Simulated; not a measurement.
Gas-phase electronic energies from the program, PBE0-D4/def2-TZVP geometries. CCSD(T)/CBS is the MP2 limit (def2-TZVPP, def2-QZVPP) plus CCSD(T) − MP2 in def2-TZVPP, frozen cores. This one scheme is used for every species. Double bonds are as drawn, so ΔE can hold a change between cis and trans. DFT in def2-TZVPP. B3LYP here is the variant with VWN-RPA as its local correlation; programs differ in this. One conformer a species, not always the lowest.

Consider the substitution at a C–F bond: `C/N=C(/O)F` + NH₃ → `C/N=C(\N)O` + H–F.

Problem. Is it downhill or uphill in electronic energy at CCSD(T)/CBS, and by how much? (Best estimate.)

Solution. Computed: Downhill: ΔE = -38.2 kJ/mol.

Problem. What do these levels give: LDA (SPW92), BLYP-D4, r2SCAN-D4, B97M-V, BHLYP-D4, PBE-QIDH, B3LYP, RPA@PBE/def2-TZVPP, MP2/def2-TZVPP, CCSD(T)/def2-TZVPP, HF/def2-QZVPP, CCSD/CBS(def2)? (Estimate.)

Solution. The program gave: LDA (SPW92) -38.2, BLYP-D4 -27.7, r2SCAN-D4 -27.8, B97M-V -22.6, BHLYP-D4 -31.4, PBE-QIDH -37.0, B3LYP -23.7, RPA@PBE/def2-TZVPP -27.9, MP2/def2-TZVPP -41.6, CCSD(T)/def2-TZVPP -32.8, HF/def2-QZVPP -21.5, CCSD/CBS(def2) -37.2 kJ/mol.

Largest T1 diagnostic among the species: 0.012.

In def2-TZVPP, CCSD(T) changes the Hartree–Fock value by −11.5 kJ/mol (the triples alone add −1.1 kJ/mol) and MP2 changes it by −20.4 kJ/mol. From BLYP to BHLYP (50 % exact exchange), in def2-TZVPP and without D4, ΔE moves by −8.2 kJ/mol.

Wall times of runs on species here (2 to 11 atoms): BLYP-D4/def2-TZVPP single point (4 runs), 0.15 to 2.5 s each; r2SCAN-D4/def2-TZVPP single point (4 runs), 0.5 to 5.5 s each; PBE0-D4/def2-TZVP relaxation (4 runs), 0.76 to 32 s each; PBE0-D4/def2-TZVP vibrational analysis (4 runs), 1.2 s to 1.7 min each. They ran on 2 to 4 threads of AMD EPYC 7R13 or Intel Xeon Platinum 8375C (where recorded). Some hosts were shared, so the times are rough. The program was a development build.
